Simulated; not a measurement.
Input:

```yaml
crystal:
  periodic: [false, false, false]
  atoms:
    - { symbol: B, position_ang: [-1.037392, 1.641949, -0.050333] }
    - { symbol: "N", position_ang: [0.923374, -0.314778, 0.564908] }
    - { symbol: C, position_ang: [0.539595, -1.402807, -0.305458] }
    - { symbol: H, position_ang: [-1.599303, 0.959878, -0.871426] }
    - { symbol: H, position_ang: [-1.481593, 1.738308, 1.069703] }
    - { symbol: H, position_ang: [0.881476, 0.613413, 0.142549] }
    - { symbol: H, position_ang: [-0.055857, 2.223086, -0.341393] }
    - { symbol: H, position_ang: [0.443654, -0.308194, 1.45947] }
    - { symbol: H, position_ang: [1.046298, -1.288911, -1.279728] }
    - { symbol: H, position_ang: [0.886801, -2.361869, 0.120928] }
    - { symbol: H, position_ang: [-0.547351, -1.500073, -0.50922] }
magnetization:
  spin_polarized: true
basis:
  gaussian: { orbitals: def2-SVP }
hamiltonian:
  xc: pbe0
  dispersion: d4
relax:
  f_tol: 0.03
  max_steps: 50
```

Command:

```bash
$ dft run input.yaml --threads 2 --pin off --max-ram 3072MiB --backend cpu --events-out ev --progress --plain --runs-dir out
```

Hardware: 2 threads of Arm Neoverse V2 (shared host).

**Question.** Roughly how long does this run take, and how much memory?

**Answer.** 35 s, with a peak of 0.19 GiB, for 18 ionic steps.
